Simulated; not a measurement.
# Smallest direct gap on the k points sampled of 1T (CdI2-type) SnSe₂ at several levels of theory

No measured gap is used here.

```json
[
 {"level (code)": "LDA+SOC", "value (eV)": "0.83"},
 {"level (code)": "BLYP", "value (eV)": "1.03"},
 {"level (code)": "r²SCAN+SOC", "value (eV)": "1.47"},
 {"level (code)": "PBE0+SOC", "value (eV)": "2.41"},
 {"level (code)": "G0W0@PBEsol", "value (eV)": "1.70"}
]
```

At these levels the smallest gap is indirect and lower: LDA+SOC 0.33, BLYP 0.51, r²SCAN+SOC 0.77, PBE0+SOC 1.85, G0W0@PBEsol 1.06 eV. The G0W0 figure is the smallest gap on a 9×9×4 mesh that misses the band edges, which can put it off by about 0.15 eV. Computed values are for a static lattice. Spin–orbit coupling is included only where a level's name says +SOC; with heavier elements it mostly lowers gaps and can invert bands.  G0W0@PBEsol: filled d or f shells below the valence bands can shift G0W0 gaps through exchange with them, which wasn't tested here. G0W0@PBEsol: the correction to the complete basis was taken at k points off the band edges, so the listed direct gap of 1.70 eV isn't strictly the smallest: at Γ, with the correction made there, it is 1.66 eV. Values are at the measured cell (atoms relaxed with PBEsol). Cutoffs and k meshes differ between the levels. The program's density-functional and Hartree–Fock values are scalar-relativistic unless marked +SOC, with PAW data made under PBE.

The program is a first-principles code.
